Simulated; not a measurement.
in.yaml

```yaml
crystal:
  periodic: [false, false, false]
  atoms:
    - {symbol: C, position_ang: [-0.010612, -0.214676, 2.294064]}
    - {symbol: Ge, position_ang: [-0.011445, 0.062224, 0.401303]}
    - {symbol: Si, position_ang: [0.036519, -0.117673, -1.956082]}
    - {symbol: H, position_ang: [-0.066258, 1.352630, -1.752472]}
basis:
  gaussian: {orbitals: cc-pVDZ}
magnetization: {spin_polarized: true, initial_magnetization: 3}
correlation: {method: bccd, electrons: outside_noble_gas}
```

```sh
$ dft run in.yaml --threads 1 --pin off --events-out ev --progress --plain --max-ram 2393MiB
```

Task: Roughly how long does this take on 1 thread of Arm Neoverse V1, shared host, and how much host memory?

Result: 69 s wall and 0.2 GiB.

```
690 factors; integrals over basis functions are off by at most 1.3e-3 eV
mean field evaluation 1: about -65373.6038 eV, gradient 9.8e0 eV
mean field evaluation 2: about -65373.6101 eV, gradient 9.8e0 eV
mean field evaluation 4: about -65374.6229 eV, gradient 2.1e0 eV
mean field evaluation 8: about -65374.7130 eV, gradient 3.3e-1 eV
mean field evaluation 16: about -65374.7675 eV, gradient 1.3e-5 eV
mean field evaluation 32: about -65374.7613 eV, gradient 1.3e-1 eV
mean field evaluation 64: about -65374.7608 eV, gradient 2.0e-1 eV
mean field evaluation 96: about -65374.8086 eV, gradient 1.4e0 eV
mean field evaluation 128: about -65374.8244 eV, gradient 3.0e0 eV
mean field evaluation 160: about -65374.9145 eV, gradient 2.4e-2 eV
...
mean field -65375.22634232 eV, -2402.4952551604 hartree, gradient 2.3e-6 eV, S^2 4.447719; 25 other end points of the search recorded, 0 dependent functions left out
determinant -65375.22634232 eV, -2402.4952551604 hartree, with singles and doubles -65382.42988989 eV, -2402.7599806509 hartree
determinant -65374.91336217 eV, -2402.4837533518 hartree, with singles and doubles -65382.11556954 eV, -2402.7484295911 hartree
determinant -65374.76751091 eV, -2402.4783934169 hartree, with singles and doubles -65382.40850706 eV, -2402.7591948463 hartree
determinant -65374.69114662 eV, -2402.4755870811 hartree, with singles and doubles -65382.40480730 eV, -2402.7590588827 hartree
determinant -65374.39662830 eV, -2402.4647637323 hartree, with singles and doubles -65382.13465401 eV, -2402.7491309321 hartree
determinant -65374.21913772 eV, -2402.4582410740 hartree, with singles and doubles -65381.01694827 eV, -2402.7080560038 hartree
determinant -65374.20320130 eV, -2402.4576554215 hartree, with singles and doubles -65381.99569668 eV, -2402.7440243447 hartree
determinant -65373.48872265 eV, -2402.4313988152 hartree, with singles and doubles -65380.82149427 eV, -2402.7008732020 hartree
determinant -65372.52581485 eV, -2402.3960126063 hartree, with singles and doubles -65380.00995862 eV, -2402.6710498170 hartree
determinant -65375.22634232 eV, -2402.4952551604 hartree, with singles and doubles -65382.45610540 eV, -2402.7609440530 hartree
determinant -65374.91336217 eV, -2402.4837533518 hartree, with singles and doubles -65382.31086656 eV, -2402.7556066240 hartree
determinant -65374.76751091 eV, -2402.4783934169 hartree, with singles and doubles -65382.42258357 eV, -2402.7597121484 hartree
determinant -65374.69114662 eV, -2402.4755870811 hartree, with singles and doubles -65382.42291747 eV, -2402.7597244190 hartree
determinant -65374.39662830 eV, -2402.4647637323 hartree, with singles and doubles -65382.27297067 eV, -2402.7542139759 hartree
determinant -65374.20320130 eV, -2402.4576554215 hartree, with singles and doubles -65381.90912684 eV, -2402.7408429618 hartree
20 core orbitals not correlated: weight in the atoms' cores, before any rotation towards them, 0.999 or more for the frozen orbitals, at most 0.001 for the correlated occupied ones
reference -65375.22634232 eV, -2402.4952551604 hartree; 8, 5 occupied and 36, 39 virtual orbitals, 690 factors
second order -5.64942282 eV of doubles, -0.00000000 eV of singles
...
cycle  15  -7.16246851 eV  change   -1.2e-6 eV  update   6.5e-5
cycle  16  -7.16246459 eV  change    3.9e-6 eV  update   6.2e-5
cycle  17  -7.16245903 eV  change    5.6e-6 eV  update   5.9e-5
cycle  18  -7.16246130 eV  change   -2.3e-6 eV  update   5.6e-5
cycle  19  -7.16246140 eV  change   -1.1e-7 eV  update   5.2e-5
cycle  20  -7.16246520 eV  change   -3.8e-6 eV  update   4.6e-5
cycle  21  -7.16246170 eV  change    3.5e-6 eV  update   3.9e-5
cycle  22  -7.16245993 eV  change    1.8e-6 eV  update   3.0e-5
cycle  23  -7.16245376 eV  change    6.2e-6 eV  update   2.1e-5
cycle  24  -7.16246365 eV  change   -9.9e-6 eV  update   1.2e-5
Total energy: -65382.38880597 eV, -2402.7584708447 hartree
```

The singles that turn the determinant into the Brueckner one have T1 = 0.079.
